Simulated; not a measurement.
Results of r²SCAN+rVV10 (plane waves, PAW) for 1T (CdI2-type) TaS₂ (undistorted form, which takes a superstructure on cooling).

Numerical settings: plane-wave cutoff 560 eV, 18×18×10 k mesh (along the axes of the cell as run), Fermi–Dirac smearing 0.05 eV, scalar-relativistic PAW data made under PBE.

Response to compression and expansion:

Shape and atoms are relaxed at each volume.

```json
[
 {"V (Å³/atom)": "18.683", "P (GPa)": "1.91", "c (Å)": "5.785", "a (Å)": "3.345"},
 {"V (Å³/atom)": "19.072", "P (GPa)": "0.86", "c (Å)": "5.866", "a (Å)": "3.356"},
 {"V (Å³/atom)": "19.461", "P (GPa)": "0.00", "c (Å)": "5.951", "a (Å)": "3.366"},
 {"V (Å³/atom)": "19.851", "P (GPa)": "-0.65", "c (Å)": "6.040", "a (Å)": "3.374"},
 {"V (Å³/atom)": "20.240", "P (GPa)": "-1.14", "c (Å)": "6.135", "a (Å)": "3.381"}
]
```

Note: the bulk modulus comes from volumes at which shape and atoms were relaxed.

The program is an electronic-structure code.
